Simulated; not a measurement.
Molecule: sum formula H7BSi2O3, net charge 0, singlet state. 
Structure (B3LYP-D3(BJ)/def2-TZVP minimum search):
```
O
B 1 1.3656
O 2 1.3674 1 120.16
O 2 1.3682 1 119.14 3 -180.00
H 4 0.9621 2 112.88 1 -180.00
Si 1 1.6560 2 132.32 3 180.00
Si 3 1.6579 2 129.60 1 0.00
H 6 1.4770 1 106.37 2 180.00
H 7 1.4771 3 106.35 2 -180.00
H 6 1.4790 8 109.87 1 -119.52
H 6 1.4790 8 109.87 10 -120.96
H 7 1.4793 9 109.84 3 -119.60
H 7 1.4793 9 109.84 12 -120.79
```
Charge 0, spin multiplicity 1.


Quantity: enthalpy of formation at 298 K (from the atomisation energy, B3LYP-D3(BJ)/def2-TZVP harmonic zero-point and thermal terms from the program, and the atoms' enthalpies of formation in the G2/97 table, which holds older values for B and Si; no spin-orbit terms, and no core term in the frozen-core levels), in kJ/mol. Correlated levels leave the core frozen unless marked. UHF or UKS for open shells. Spin-orbit coupling is left out. Non-relativistic. The coupled-cluster limit lacks core correlation, which all-electron functionals hold. Basis-set limits of correlation are two-point, X^-3; Hartree-Fock from the larger set. The bracket is a focal-point correction in the basis named.

```json
[
 {"level": "BLYP-D3(BJ)/def2-TZVPD", "program": "unnamed code + dftd3", "enthalpy of formation at 298 K (kJ/mol)": "-1061.3"},
 {"level": "revPBE-D3(BJ)/def2-TZVPD", "program": "unnamed code + dftd3", "enthalpy of formation at 298 K (kJ/mol)": "-959.2"},
 {"level": "PBE0/def2-SVP", "program": "unnamed code", "enthalpy of formation at 298 K (kJ/mol)": "-1007.0"},
 {"level": "HSE06-D4/def2-TZVPD", "program": "unnamed code + dftd4", "enthalpy of formation at 298 K (kJ/mol)": "-1033.7"},
 {"level": "CAM-B3LYP-D3(BJ)/def2-TZVPD", "program": "unnamed code + dftd3", "enthalpy of formation at 298 K (kJ/mol)": "-1127.5"},
 {"level": "B2GP-PLYP-D4/def2-TZVPD", "program": "unnamed code + dftd4", "enthalpy of formation at 298 K (kJ/mol)": "-1043.5"},
 {"level": "B2PLYP-D3(BJ)/def2-TZVPD", "program": "unnamed code + dftd3", "enthalpy of formation at 298 K (kJ/mol)": "-1055.8"},
 {"level": "RI-MP2/cc-pV(T+d)Z", "program": "unnamed code", "enthalpy of formation at 298 K (kJ/mol)": "-1073.6"},
 {"level": "RI-MP2/CBS(aug-cc-pV(T+d)Z,aug-cc-pV(Q+d)Z)+[CCSD(T)-MP2]/aug-cc-pV(T+d)Z", "program": "unnamed code", "enthalpy of formation at 298 K (kJ/mol)": "-1119.0"},
 {"level": "CCSD(T)/CBS(cc-pV(T+d)Z,cc-pV(Q+d)Z)", "program": "unnamed code", "enthalpy of formation at 298 K (kJ/mol)": "-1117.9"}
]
```
